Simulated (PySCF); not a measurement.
```xyz
10

C     -1.2709    -0.1374    -0.1638
C      0.1117    -0.2564     0.4436
C      1.1514     0.8166     0.2732
C      1.3552    -0.2629    -0.4020
H     -1.2403     0.4456    -1.0866
H     -1.6851    -1.1220    -0.3985
H     -1.9637     0.3542     0.5249
H      0.1262    -0.8333     1.3703
H      1.4597     1.8118     0.5414
H      1.9558    -0.8162    -1.1024
```

Charge 0, multiplicity 1.

**Question.** Give the Mulliken and meta-Löwdin atomic charges from B3LYP-D3(BJ)/def2-TZVP (PySCF 2.14.0).

**Answer.** 
```tsv
atom	Mulliken (e)	meta-Löwdin (e)
C1	-0.31	-0.34
C2	-0.09	-0.07
C3	-0.13	-0.14
C4	-0.13	-0.14
H5	0.10	0.11
H6	0.10	0.11
H7	0.10	0.11
H8	0.08	0.08
H9	0.14	0.14
H10	0.14	0.14
```
